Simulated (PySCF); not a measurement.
Gas-phase reaction: Al₂H₆ + 2 F₂ → 2 AlF₂ + 3 H₂

Method: PySCF energies plus ideal-gas RRHO corrections (1 bar). † marks an energy on the PBE0/def2-TZVP geometry and frequencies; other levels use their own. 6-31G* has spherical d functions here. Open shells (unrestricted): AlF₂ (multiplicity 2); the rest are closed-shell singlets. Al₂H₆: computed as isolated molecules; such fragments, hydroxides, amides, oligomers or adducts are transient or little studied in the gas. The harmonic model lacks anharmonicity and excited electronic states, which grow with temperature; levels with a mode under 35 cm⁻¹ are left out.

```json
[
 {"level": "HF/6-31G*", "ΔE electronic, kJ": "-1454", "ΔH°(298 K), kJ": "-1465", "ΔS°(298 K), J/K": "243", "ΔG°(1400 K), kJ": "-1817"},
 {"level": "M06-2X/def2-TZVP†", "ΔE electronic, kJ": "-1424", "ΔH°(298 K), kJ": "-1433", "ΔS°(298 K), J/K": "243", "ΔG°(1400 K), kJ": "-1782"},
 {"level": "PBE0/def2-SVP†", "ΔE electronic, kJ": "-1251", "ΔH°(298 K), kJ": "-1261", "ΔS°(298 K), J/K": "243", "ΔG°(1400 K), kJ": "-1610"},
 {"level": "r2SCAN/def2-TZVP†", "ΔE electronic, kJ": "-1358", "ΔH°(298 K), kJ": "-1368", "ΔS°(298 K), J/K": "243", "ΔG°(1400 K), kJ": "-1717"},
 {"level": "ωB97M-V/def2-TZVP†", "ΔE electronic, kJ": "-1323", "ΔH°(298 K), kJ": "-1332", "ΔS°(298 K), J/K": "243", "ΔG°(1400 K), kJ": "-1681"}
]
```
ΔH° is lowest at HF/6-31G* and highest at PBE0/def2-SVP†. No reference value is set beside these.
